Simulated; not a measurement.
Molecule: C₂H, charge 0, multiplicity 2. It need not be the lowest isomer of its formula. SMILES: [C][CH]
Coordinates optimised at B3LYP-D3(BJ)/def2-TZVP:
```xyz
3

H      0.0000     0.0000    -1.5362
C      0.0000     0.0000    -0.4720
C      0.0000     0.0000     0.7280
```
Charge 0, spin multiplicity 2.

Atomisation energy built up term by term with the program (kcal/mol; UHF references for open shells; valence terms freeze the core; atomic spin-orbit terms are left out). CBS marks a two-point X^-3 extrapolation of the correlation energy; Hartree-Fock from the larger set.

The UHF reference is spin-contaminated (<S^2> 0.36 over the pure value in the largest basis). The T1 diagnostic of CCSD in the largest basis is 0.062, which is high, so the coupled-cluster rows are less sure than usual.

```json
[
 {"term": "Hartree-Fock", "basis": "def2-QZVPPD", "kcal/mol": "___"},
 {"term": "CCSD correlation", "basis": "CBS(def2-TZVPPD,def2-QZVPPD)", "kcal/mol": "___"},
 {"term": "(T)", "basis": "CBS(def2-TZVPPD,def2-QZVPPD)", "kcal/mol": "7.30"},
 {"term": "CCSDT - CCSD(T)", "basis": "cc-pVDZ", "kcal/mol": "0.59"},
 {"term": "(Q)", "basis": "cc-pVDZ", "kcal/mol": "0.58"},
 {"term": "core correlation", "basis": "cc-pwCVTZ", "kcal/mol": "2.00"},
 {"term": "scalar relativity (X2C)", "basis": "cc-pVTZ-DK against cc-pVTZ", "kcal/mol": "-0.27"},
 {"term": "sum: De", "basis": "", "kcal/mol": "___"}
]
```

Fill in the missing entries.


- Hartree-Fock, kcal/mol: 185.66
- CCSD correlation, kcal/mol: 70.08
- sum: De, kcal/mol: 265.9
